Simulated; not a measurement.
# How the smallest direct gap on the k points sampled of SnS (Pnma, No. 62) moves with the method

No measured value is used here.

```tsv
level (code)	value (eV)	cell (Å³/atom)
LDA+SOC	0.85	24.09
PBE+SOC	0.90	24.09
PBEsol	0.66	23.40
PBEsol+SOC	___	24.09
HSE06	___	25.30
HSE06+SOC	1.36	24.09
PBE0	___	25.42
PBE0+SOC	1.94	24.09
G0W0@PBEsol	1.92 ± 0.03	24.31
```

Problem. Complete the blanks.

Solution. 
- PBEsol+SOC, value (eV): 0.83
- HSE06, value (eV): 1.70
- PBE0, value (eV): 2.34

Computed values are for a static lattice. Levels without +SOC have no spin–orbit coupling; where heavier elements are present it shifts gaps, mostly down, and can invert bands.  A ± on a computed value is a rough bar: the spread of its extrapolation, a floor set from checks against published values, or a statistical error. PBEsol, HSE06, PBE0: the relaxation could not lower the start's symmetry, so the cell can be a saddle point above a distorted one. G0W0@PBEsol: the gap is read on a coarse k mesh (2×4×4 at most), which can miss the smallest direct gap, and the bar does not cover this. Its cell also differs in shape, with in-plane axes of 4.05 and 4.24 Å against 3.98 and 4.33 Å in the +SOC rows, so its difference from them is not due to the method alone. Values are at a fixed cell, not relaxed at this level and not confirmed as the measured one; PBEsol at the level's own equilibrium cell; HSE06 at the level's own equilibrium cell; PBE0 at the level's own equilibrium cell. Cutoffs and k meshes differ between the levels. A functional's rows with and without +SOC are at different cells, so their difference is not the spin–orbit shift. The program's density-functional and Hartree–Fock values are scalar-relativistic unless marked +SOC, with PAW data made under PBE.
